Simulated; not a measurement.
## SnH₂⁺, doublet: the ladder up to UCCSDT(Q)

Geometry: that of the SnH2, triplet, kept fixed.

```json
{"atom": "Sn", "x (Å)": "0.0000", "y (Å)": "-0.0144", "z (Å)": "0.0000"}
{"atom": "H", "x (Å)": "0.0000", "y (Å)": "0.8475", "z (Å)": "-1.4828"}
{"atom": "H", "x (Å)": "0.0000", "y (Å)": "0.8475", "z (Å)": "1.4828"}
```

Basis def2-TZVPP with its core potentials. Correlated methods freeze the noble-gas cores and the filled d shells of p-block atoms, which leaves 5 electrons in 69 orbitals. Prefix R: restricted or restricted open-shell reference; prefix U: unrestricted. Active spaces: valence = (5e, 6o) chosen from the atoms' valence shells. No spin–orbit coupling is included; scalar relativity enters through the core potentials alone.

Full CI isn't at hand for all of this; UCCSDT(Q) serves as the reference, and is uncertain by about the last step of the cluster series. The frozen core follows each run's orbitals, which can shift R against U totals by a few meV for light atoms and by up to 0.1 eV past Ca.

- UHF ⟨S²⟩: 0.763
- T1 diagnostic (RCCSD): 0.0230
- largest doubles amplitude (RCCSD): 0.053
- T1 diagnostic (UCCSD): 0.0152

| level | E − E(UCCSDT(Q)) (kJ/mol) | wall time |
| --- | --- | --- |
| UHF | 232.2 | – |
| UMP2 | 56.0 | – |
| UCCSD | 5.9 | – |
| UCCSD(T) | 1.5 | 3.2 s |
| UCCSDT | 0.1 | – |

Run but not shown, since their state, orbitals or frozen core can't be matched to the reference's or they repeat it: RHF, RMP2, RCCSD, RCCSD(T), BCCD(T), RCCSDT, RCCSDT(Q), CASSCF (valence space), NEVPT2 (valence space), MRCISD (valence space), MRCISD+Q (valence space).

Times hold each run's SCF and search for its determinant on a shared host, so for small cases they say little of a method's own cost; they ran on 1 thread of Arm Neoverse V1.

Natural occupations of CASSCF (valence space) about the gap: 1.970 1.955 1.000 0.037 0.024 0.014; effectively unpaired electrons, Σ n²(2−n)², 1.02.
